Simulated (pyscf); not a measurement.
Routes from `[PH2][PH2]` + `[H][H]`

Candidate steps break at most two bonds and form at most two. Each was searched with GFN2-xTB (tblite) first. PySCF, gas phase, ωB97X-D3(BJ)/def2-SVP geometries. Energies: ωB97M-D3(BJ)/def2-TZVP, kcal/mol, from the separated reactants, singlet surface; ΔG‡ with ideal gas, 1 atm, RRHO with modes under 100 cm⁻¹ raised to 100, one conformer, R ln 2 for chiral ones without a mode under 150 cm⁻¹.

```tsv
products	type	ΔE‡	ΔE	ΔG‡ 298 K	ΔG‡ 900 K	ν‡ (cm⁻¹)
PH₃ + PH₃	four-centre exchange	71.3	-5.7	78.8	95.5	1477i
H₂P–PH₂ + H₂	four-centre exchange	75.5	0.0	82.9	101.6	2292i
```

Under all of these lies the exit to PH₂• + PH₂• + H₂ (no saddle counted: cutting one bond costs +62.2 kcal/mol at ωB97M-D3(BJ)/def2-TZVP). Plain bond fissions and candidates not yet searched are not listed, and one of them may be faster. Each barrier is that of the saddle found; lower ones may exist.
